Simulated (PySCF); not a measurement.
# H2S (hydrogen sulfide) at CCSDTQ/SBKJC (core potential)

What is the energy change on altering one bond length of H2S (hydrogen sulfide) at CCSDTQ/SBKJC (core potential)? 

The calculation is run with PySCF 2.14.0.

8 further runs of the same task are left out: 8 set aside as unsound or not needed.

## Step 1: The structure to begin with

H2S has 3 atoms, charge 0, and is taken as a singlet. SMILES: `S`. Geometry: relaxed at PBE0-D4/def2-TZVP.

Bond lengths: S1–H2 1.341 Å, S1–H3 1.341 Å. Angles: H2–S1–H3 92.3°.

## Step 2: A single-point energy at CCSDTQ/SBKJC (core potential)

The input, job.py:

```python
from pyscf import gto, scf, cc

system = gto.M(
    atom='S 0.495500 -0.280600 0.243900; H 0.097900 0.997700 0.162400; H -0.593400 -0.717100 -0.406300',
    basis='sbkjc',
    max_memory=1860,
    verbose=3,
    ecp={'S': 'sbkjc'},
)

myscf = scf.RHF(system)
myscf.conv_tol = 1e-10
myscf.kernel()
if not myscf.converged:
    myscf = myscf.newton().run(myscf.mo_coeff, myscf.mo_occ)

mycc = cc.CCSDTQ(myscf)
mycc.kernel()
energy = mycc.e_tot
print('E(%s) = %.9f' % ('CCSDTQ', energy))
```

Launch:

```sh
$ OMP_NUM_THREADS=1 python job.py
```

The program printed:

```text
converged SCF energy = -11.0506729177533
_make_eris_incore_RCCSDTQ

WARN: A large `blksize` is being used, which may cause large memory consumption
      for storing contraction intermediates. If memory is sufficient, consider using
      `pyscf.cc.rccsdtq_highm.RCCSDTQ` instead.

RCCSDTQ converged
E(RCCSDTQ) = -11.11490822611107   E_corr = -0.06423530835779087
E_corr(same-spin) = -0.005253097114651
E_corr(oppo-spin) = -0.0589822112431399
E(CCSDTQ) = -11.114908226
```

Wall time 19 s (1 thread of Arm Neoverse V1, shared host); peak memory 0.16 GiB.

## Step 3: The distorted shape at the same level

The input, start.xyz:

```xyz
3
H2S
S      1.039950    -0.062350     0.569000
H      0.642350     1.215950     0.487500
H     -0.593400    -0.717100    -0.406300
```

The input, job.py:

```python
from pyscf import gto, cc

mol = gto.M(
    atom='start.xyz',
    ecp={'S': 'sbkjc'},
    max_memory=1860,
    verbose=3,
    spin=0,
    basis='sbkjc',
)

mf = mol.RHF()
mf.conv_tol = 1e-10
mf.kernel()
if not mf.converged:
    mf = mf.newton().run(mf.mo_coeff, mf.mo_occ)

mycc = cc.CCSDTQ(mf)
mycc.kernel()
energy = mycc.e_tot
print('Final energy', energy)
```

Launch:

```sh
$ OMP_NUM_THREADS=1 python job.py
```

The program printed:

```text
converged SCF energy = -10.9696245790343
_make_eris_incore_RCCSDTQ

WARN: A large `blksize` is being used, which may cause large memory consumption
      for storing contraction intermediates. If memory is sufficient, consider using
      `pyscf.cc.rccsdtq_highm.RCCSDTQ` instead.

RCCSDTQ converged
E(RCCSDTQ) = -11.06145640043299   E_corr = -0.09183182139867617
E_corr(same-spin) = -0.00559017806435254
E_corr(oppo-spin) = -0.0862416433343236
Final energy -11.061456400432991
```

Run time: 21 s. Hardware: 1 thread of Arm Neoverse V1, shared host; peak memory 0.18 GiB.

## Step 4: What came out

At CCSDTQ/SBKJC (core potential):

| quantity | value |
| --- | --- |
| first shape: total energy | -11.11491 Eh |
| first shape: dipole moment (Hartree–Fock density) | 2.06 D |
| first shape: HOMO energy (Hartree–Fock orbitals) | -10.60 eV |
| first shape: LUMO energy (Hartree–Fock orbitals) | 4.90 eV |
| first shape: HOMO–LUMO gap (Hartree–Fock orbitals) | 15.49 eV |
| first shape: correlation energy | -64.2 mEh |
| first shape: T1 diagnostic | 0.006 |
| distorted shape: total energy | -11.06146 Eh |
| distorted shape: dipole moment (Hartree–Fock density) | 1.83 D |
| distorted shape: HOMO energy (Hartree–Fock orbitals) | -10.65 eV |
| distorted shape: LUMO energy (Hartree–Fock orbitals) | 0.53 eV |
| distorted shape: HOMO–LUMO gap (Hartree–Fock orbitals) | 11.18 eV |
| distorted shape: correlation energy | -91.8 mEh |
| distorted shape: T1 diagnostic | 0.014 |
| energy change with the S1–H3 bond stretched from 1.341 to 2.012 Å | 1.454 eV |

In words: With the S1–H3 bond stretched from 1.341 to 2.012 Å the energy rises by 1.45 eV (34 kcal/mol). The first shape isn't relaxed at this level, so the change isn't measured from a minimum. Mulliken charges (first shape) of the mean-field density run from -0.07 on S1 to +0.03 on H2; they depend strongly on the basis.
